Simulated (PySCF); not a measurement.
Geometries of 2 isomers of C4H8O2, from PBE0-D3(BJ)/def2-SVP geometry optimisation, gas phase in PySCF. One conformer each, no zero-point energy, no frequencies.

Question: Which isomer lies lower at this level?
A.
```xyz
14
angstrom
C     -2.221    0.214   -0.674
C     -1.087   -0.499    0.034
C      0.256    0.129   -0.224
O      0.467    1.056   -0.963
O      1.220   -0.482    0.477
C      2.531    0.024    0.300
H     -2.050    0.242   -1.759
H     -2.308    1.256   -0.334
H     -3.179   -0.292   -0.487
H     -1.013   -1.556   -0.277
H     -1.233   -0.535    1.126
H      3.170   -0.513    1.011
H      2.565    1.106    0.494
H      2.883   -0.151   -0.729
```
B.
```xyz
14
angstrom
C     -0.528    1.452    0.249
C     -0.259    0.121   -0.430
C     -0.882   -1.061    0.315
C      1.227   -0.091   -0.621
O      2.097    0.646   -0.239
O      1.492   -1.226   -1.287
H     -1.610    1.641    0.309
H     -0.118    1.458    1.270
H     -0.058    2.282   -0.296
H     -0.684    0.132   -1.451
H     -0.707   -2.007   -0.215
H     -1.968   -0.915    0.416
H     -0.460   -1.150    1.329
H      2.458   -1.282   -1.354
```

Answer: B. That is isobutyric acid, `CC(C)C(=O)O`, 10.2 kcal/mol below the other.

```json
{"SMILES": "CC(C)C(=O)O", "atoms numbered as above": "[CH3:1][CH:2]([CH3:3])[C:4](=[O:5])[OH:6]", "E (Eh)": "-307.15132", "relative (kcal/mol)": "0.0", "relative (kJ/mol)": "0.0", "dipole (D)": "1.59"}
{"SMILES": "CCC(=O)OC", "atoms numbered as above": "[CH3:1][CH2:2][C:3](=[O:4])[O:5][CH3:6]", "E (Eh)": "-307.13500", "relative (kcal/mol)": "10.2", "relative (kJ/mol)": "42.9", "dipole (D)": "1.67"}
```

As drawn, the lower has an O–H bond, which the higher lacks.

Timing: of two timed runs behind this (PBE0-D3(BJ)/def2-SVP geometry optimisation; inputs of 14 atoms), the shorter needed 20 s of wall time and the longer 41 s, on one thread (processor not recorded).
